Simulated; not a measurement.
Two spin states of BH, each at its own minimum; 2S+1 = 1, 3 were tried, and the measured ground state has 1.

Each state is the lowest solution found for its spin in def2 and cc sets. The singlet is a restricted closed-shell determinant, which can mix singlet states where a π or δ shell is part-filled.

Correlated levels freeze the cores.

Codes used: the program with Gaussian orbitals. Values without a source in brackets are computed.

| level | energy of the multiplicity-3 state above the multiplicity-1 state (kJ/mol) |
|---|---|
| PBE/def2-TZVPP | 90.6 |
| PBE0/def2-TZVPP | 86.4 |
| wB97X-V/def2-TZVPP | ___ |
| CCSD/def2-TZVPP | 124.5 |
| CCSD(T)/def2-TZVPP | 126.2 |

### Question
Complete the blanks.

### Answer

- wB97X-V/def2-TZVPP, energy of the multiplicity-3 state above the multiplicity-1 state (kJ/mol): 118.1

Doubts at one or more of the structures used: a restricted determinant that unrestricted orbitals would lower (CCSD/def2-TZVPP, CCSD(T)/def2-TZVPP).
